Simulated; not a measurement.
One change: `COC(O)(O)S` becomes `OC(O)(O)S`.

PBE0-D4/def2-TZVP geometries, multiplicity 1. Each molecule was computed in one conformer, which needn't be the lowest.

```tsv
property	`COC(O)(O)S`
HOMO energy (PBE0/def2-TZVPP) / eV	-7.21
size of the dipole moment (PBE/def2-TZVPP) / D	0.88
size of the dipole moment (B3LYP/def2-TZVPP) / D	0.83
HOMO energy (ωB97M-V/def2-TZVPP) / eV	-9.49
HOMO–LUMO gap (PBE0/def2-TZVPP) / eV	7.40
LUMO energy (PBE/def2-TZVPP) / eV	-0.79
```

(1) What does the change do to each property? (Estimate.)

## Answers

(1) Computed: 
```tsv
property	`OC(O)(O)S`	shift
HOMO energy (PBE0/def2-TZVPP) / eV	-7.29	-0.08
size of the dipole moment (PBE/def2-TZVPP) / D	0.80	-0.08
size of the dipole moment (B3LYP/def2-TZVPP) / D	0.68	-0.15
HOMO energy (ωB97M-V/def2-TZVPP) / eV	-9.56	-0.07
HOMO–LUMO gap (PBE0/def2-TZVPP) / eV	7.51	0.11
LUMO energy (PBE/def2-TZVPP) / eV	-0.76	0.03
```

The zero-point energy changes by -74.1 kJ/mol with -9 modes. Dipoles are sizes alone; their direction can turn.

Positive LUMOs are unbound, so they and the gaps depend on the basis.

B3LYP here is the variant with VWN-RPA as its local correlation; programs differ in this.

Wall times of runs on species here (9 to 12 atoms): PBE0-D4/def2-TZVPP single point (2 runs), 2.3 to 4.8 s each; PBE0-D4/def2-TZVP vibrational analysis (2 runs), 96 s to 5.1 min each. They ran on 4 threads of Arm Neoverse V1 or Intel Xeon at 2.8 GHz. The hosts were shared, so the times are rough. The program was a development build.
